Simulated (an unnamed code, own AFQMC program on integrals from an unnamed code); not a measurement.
**The Mg3–C2 bond of C3H8Mg, singlet, worked out**

| atom | x (Å) | y (Å) | z (Å) |
| --- | --- | --- | --- |
| C | -1.3488 | 1.5968 | 0.7897 |
| C | -0.7213 | 0.2604 | 1.1974 |
| Mg | 0.5300 | -0.6825 | -0.2260 |
| C | 1.7745 | -1.6260 | -1.6307 |
| H | -1.9844 | 1.5034 | -0.1076 |
| H | -1.9893 | 2.0312 | 1.5793 |
| H | -0.5883 | 2.3607 | 0.5533 |
| H | -0.1386 | 0.3951 | 2.1289 |
| H | -1.5208 | -0.4536 | 1.4743 |
| H | 2.4740 | -0.9189 | -2.1106 |
| H | 1.1991 | -2.1034 | -2.4432 |
| H | 2.3908 | -2.4183 | -1.1706 |

The molecule and both fragments are relaxed with PBE0/def2-SVP; the fragments keep their bonds.

Basis def2-TZVP. Only valence electrons are correlated. The unnamed code and our own AFQMC program on the same integrals; the CISD trial comes from CCSD amplitudes, and released means the phaseless constraint is let go. ± is one standard error of the sampling.

Total energies in eV. CBS is CCSD(T) at the limit of def2-TZVPP/QZVPP (extrapolated itself); the highest rung of each member is named.

Cautions: C₃H₈Mg (singlet): the released value is read at 0.99 1/Eh, later times being too noisy (meV from the phaseless value at times in 1/Eh: -16 ± 10 at 0.24, -31 ± 12 at 0.51, -27 ± 8 at 0.99, -11 ± 25 at 1.50); CH₃Mg (doublet): its ph-AFQMC/CISD value lies 15 ± 3 meV above CCSDT(Q).

```tsv
member	count	CCSD(T)/def2-TZVP	highest rung in def2-TZVP	which	CCSD(T)/CBS
CH₃Mg, doublet	+1	-6515.2705	-6515.2952	CCSDT(Q)	-6516.3796
C2H5 (doublet)	+1	-2149.4235	-2149.4551 ± 0.0039	released AFQMC	-2150.7819
C₃H₈Mg, singlet	-1	-8667.1445	-8667.2201 ± 0.0079	released AFQMC	-8669.7096
```

Task: Work out the best estimate of the bond energy: the CCSD(T)/CBS difference plus the step from CCSD(T) to the highest rung.

Result: Sums with the counts: CCSD(T)/CBS 2.5481 eV, highest rung 2.4698 eV, CCSD(T)/def2-TZVP 2.4505 eV. The step is 2.4698 − 2.4505 = 0.0193 eV, so the best estimate is 2.5481 + (0.0193) = 2.5674 eV = 247.7 kJ/mol, with sampling noise 0.009 eV. The basis set is worth 0.098 eV of it. Zero-point, core-correlation and spin–orbit terms aren't in it. Past Ne the Hartree–Fock part of each CBS total tends to overshoot, since the cores don't follow the formula; that largely cancels in the difference.

Best estimates are given only where the step beyond CCSD(T) is under 0.3 eV and no member's determinant is very poor (T1 over 0.05, or 0.07 for open shells, ⟨S²⟩ too high by 0.3, two states mixed), so the hardest cases are missing from such tables.

CCSDT and higher add their correlation energy to the determinant of the CCSD(T) run, since their own runs factorise the integrals more tightly (a shift of under 2 meV). Each member of a difference takes its own highest rung, so a best estimate needn't equal the limit plus the step of one row. Released energies are given only where the last usable release times agree within the noise; a slower fall can still hide under it.

Cost: timed runs behind this (inputs of 5 to 12 atoms), on AMD EPYC 7R13 (Zen 3). Among them: PBE/def2-TZVP in the unnamed code (2 runs, 5 to 12 atoms), 1.3 to 6 s each on one thread; PBE0/def2-TZVP in the unnamed code (2 runs, 5 to 12 atoms), 1.4 to 7 s each on one thread; CCSD(T)/def2-TZVP in the unnamed code (2 runs, 5 to 12 atoms), 6 to 7.5 s each on one NVIDIA H100 GPU, with one thread; CCSDT(Q)/def2-TZVP in the unnamed code (5 atoms), 10 s on one NVIDIA H100 GPU, with one thread. The times give a sense of scale, and aren't a controlled comparison. The hosts and some GPUs were shared, so the times are rough. The unnamed code was a development build.
